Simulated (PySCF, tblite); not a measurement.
Isomers of C4H3ClO, one GFN2-xTB conformer each. Single-point energies are computed at PBE0/pcSseg-1 (PySCF, gas phase, no added dispersion term), electronic only.

Question: Rank them by PBE0/pcSseg-1 energy, lowest first (kJ/mol).
A. `CC#CC(=O)Cl`
B. `[CH:1]#[C:2][CH2:3][C:4](=[O:5])[Cl:6]` with C2–C3–C4–O5 119°
C. `O=C1C=C(Cl)C1`

Answer: C (0.0), A (27.7), B (51.3).

As drawn, the lowest has a four-membered ring and a C=C bond outside aromatic rings, which the highest lacks; the highest has a C≡C bond, which the lowest lacks. GFN2-xTB itself gives, in the same order: 0.0, 7.6, 38.1. Both levels put the same isomer lowest; measured from each level's own lowest isomer, the values differ by up to 20.1 kJ/mol (CC#CC(=O)Cl: 7.6 against 27.7).

Question: Which frontier levels, dipoles and rotational constants go with these structures?

Answer: 
```json
{"SMILES": "O=C1C=C(Cl)C1", "HOMO (eV, PBE0/pcSseg-1)": "-7.55", "LUMO (eV)": "-1.73", "dipole (D)": "2.47", "A, B, C (MHz)": "12777, 1573, 1413"}
{"SMILES": "CC#CC(=O)Cl", "HOMO (eV, PBE0/pcSseg-1)": "-8.33", "LUMO (eV)": "-2.12", "dipole (D)": "4.68", "A, B, C (MHz)": "6076, 1488, 1204"}
{"SMILES": "C#CCC(=O)Cl", "HOMO (eV, PBE0/pcSseg-1)": "-8.29", "LUMO (eV)": "-1.34", "dipole (D)": "2.54", "A, B, C (MHz)": "4469, 2219, 1659"}
```

Question: What happens when harmonic zero-point energies from GFN2-xTB frequencies are added?

Answer: 
| SMILES | ZPE (kJ/mol) | electronic (kJ/mol) | with ZPE (kJ/mol) |
| --- | --- | --- | --- |
| O=C1C=C(Cl)C1 | 151.0 | 0.0 | 0.0 |
| CC#CC(=O)Cl | 145.6 | 27.7 | 22.3 |
| C#CCC(=O)Cl | 145.0 | 51.3 | 45.3 |

The zero-point energies span 6.0 kJ/mol. The order is unchanged.

Wall-clock times with 9 atoms in the input, where recorded: PBE0/pcSseg-1 NMR shielding in PySCF (3 runs), 11 to 28 s each. They ran on one thread of Arm Neoverse V1 or Arm Neoverse V2 (where recorded). The times give a sense of scale. Some hosts were shared with other jobs.
